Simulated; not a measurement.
1T (CdI2-type) PdTe₂, treated with PBE-D4 (PAW).

Settings: plane-wave cutoff 520 eV, scalar-relativistic PAW data made under PBE.

Computed at the level's own relaxed cell.

Task: Estimate the equilibrium volume per atom, lattice constant a and c axis length that the calculation returns.

Result: 
- equilibrium volume per atom: 23.99 Å³/atom
- lattice constant a: 4.052 Å
- c axis length: 5.060 Å

Note: the bulk modulus comes from volumes at which shape and atoms were relaxed.

Spin–orbit coupling is not included.

Computed values are for the static lattice.

Computing time: around 17 core-minutes (rough).
